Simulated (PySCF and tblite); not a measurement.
Values are calculated unless marked as measured or tabulated.
C3H6O, numbered as in [CH2:1]=[CH:2][O:3][CH3:4].

Level: PBE0-D3(BJ)/def2-TZVP (IEF-PCM, chloroform)//PBE0-D3(BJ)/def2-SVP, thermal terms from GFN2-xTB, symmetry numbers and mirror pairs counted. Conformers within 3 kcal/mol (GFN2-xTB free energy) were kept, 6 at most. Programs: PySCF with density fitting and tblite.

Torsions listed: C1–C2–O3–C4.

| conformer | shape | symmetry | dipole D |
| --- | --- | --- | --- |
| 1 | -179° | Cs | 2.09 |
| 2 | 0° | Cs | 1.06 |

(1) Which of these conformers is the most populated at 298.15 K, and with what share?

(2) Give the DFT energies and free energies relative to the lowest, and all weights.

(3) How does its share change from 250 K to 373.15 K?

Results:

(1) Conformer 2, about 90 %.

(2) 
```csv
conformer,shape,E(DFT) kcal/mol,G(298.15 K) kcal/mol,weight %
1,-179°,2.12,1.33,9.6
2,0°,0.00,0.00,90.4
```

(3) From 94 % to 84 %; the mixing entropy goes from 0.44 to 0.86 cal/(mol K).

Run time: the calculation behind this (10 atoms in its input) needed 61 s (wall time) on one thread of Intel Xeon Platinum 8175M. The host was shared with other jobs, which can slow a run.
